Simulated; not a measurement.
## Formation enthalpy of zinc-blende AgI (metastable phase) at several levels of theory

No measured value is used here.

```json
[
 {"level (code)": "LDA", "value (eV/atom)": "-0.148"},
 {"level (code)": "PBE", "value (eV/atom)": "___"},
 {"level (code)": "PBEsol", "value (eV/atom)": "-0.192"},
 {"level (code)": "PBE-D3(BJ)", "value (eV/atom)": "-0.149"},
 {"level (code)": "PBE-D4", "value (eV/atom)": "-0.167"},
 {"level (code)": "rVV10", "value (eV/atom)": "-0.195"},
 {"level (code)": "HSE06", "value (eV/atom)": "___"},
 {"level (code)": "PBE0", "value (eV/atom)": "-0.432"}
]
```

### Question
Fill in the missing entries.

### Answer

- PBE, value (eV/atom): -0.273
- HSE06, value (eV/atom): -0.423

Density-functional levels without +SOC have no spin–orbit coupling, which shifts binding energies of heavy elements. HSE06: hybrids on metals are sensitive to the k mesh and can open a false gap. Each level is taken at its own relaxed cell. The program's density-functional and Hartree–Fock values are scalar-relativistic unless marked +SOC, with PAW data made under PBE.
